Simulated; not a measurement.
This script for the interaction energy of a dimer with the counterpoise correction of CH2F2, SMILES FCF with the Python package of the program (0.2.0) holds a mistake.

`run_dimer.py`
```python
"""Binding of a CH2F2 dimer at a trial geometry."""

import dft as az

FIRST = [
    ("F", (-1.0368, 0.1996, 0.7387)),
    ("C", (-0.0215, 0.0029, -0.072)),
    ("F", (1.0192, -0.1733, 0.7254)),
    ("H", (-0.1183, -0.8907, -0.6568)),
    ("H", (0.1573, 0.8614, -0.7352)),
]
SECOND = [
    ("F", (1.7385, -3.0387, 0.8568)),
    ("C", (0.6058, -3.6521, 0.5971)),
    ("F", (-0.3042, -2.9925, 1.2948)),
    ("H", (0.317, -3.5818, -0.4332)),
    ("H", (0.6206, -4.7073, 0.9058)),
]

def energy(atoms, ghosts=()):
    molecule = az.Crystal.molecule()
    for symbol, xyz in atoms:
        molecule = molecule.atom(symbol, xyz)
    calc = (
        molecule.calculation()
        .basis(gaussian="cc-pVDZ")
        .correlation("mp2")
    )
    deck = calc.input()
    if ghosts:
        deck = deck.set(az.key.basis.gaussian.ghost_atoms, [{"symbol": s, "position_ang": list(xyz)} for s, xyz in ghosts])
    return az.Session.from_dict(deck).plan().execute().report["etot"]

# ghost atoms carry the functions of the partner
both = energy(FIRST + SECOND)
alone = energy(FIRST) + energy(SECOND)
ghosted = energy(FIRST, SECOND) + energy(SECOND, FIRST)
print(f"dimer {both:.6f} eV")
print(f"interaction, uncorrected   {23.060548 * (both - alone):8.3f} kcal/mol")
print(f"interaction, counterpoise  {23.060548 * (both - ghosted):8.3f} kcal/mol")
print(f"basis-set superposition    {23.060548 * (alone - ghosted):8.3f} kcal/mol")
```

```console
$ python run_dimer.py
Traceback (most recent call last):
  File "run_dimer.py", line 35, in <module>
    both = energy(FIRST + SECOND)
  File "run_dimer.py", line 32, in energy
    return az.Session.from_dict(deck).plan().execute().report["etot"]
           ~~~~~~~~~~~~~~~~~~~~~~~~~~~~~~~~~~~~~~~~~~~~~~~~~~^^^^^^^^
KeyError: 'etot'
```

Why does it end like this?

The fault: the report has no such key (the free energy stands under free_energy_ev). The change:

```diff
--- before
+++ after
@@ -31,3 +31,3 @@
         deck = deck.set(az.key.basis.gaussian.ghost_atoms, [{"symbol": s, "position_ang": list(xyz)} for s, xyz in ghosts])
-    return az.Session.from_dict(deck).plan().execute().report["etot"]
+    return az.Session.from_dict(deck).plan().execute().report["free_energy_ev"]
```

The mended script runs so:

```console
$ python run_dimer.py
dimer -12975.323131 eV
interaction, uncorrected     -1.117 kcal/mol
interaction, counterpoise     1.154 kcal/mol
basis-set superposition       2.271 kcal/mol
```

Caveats:
- Total energies depend on the basis set; only differences at equal settings carry meaning.
- The dimer is a generated trial pose of unrelaxed monomers, not a minimum, so the figure is no binding energy, and the basis set is small.
- Wall time of the script: 4 s on 1 thread of Arm Neoverse V1 (shared host), peak memory 0.22 GiB.
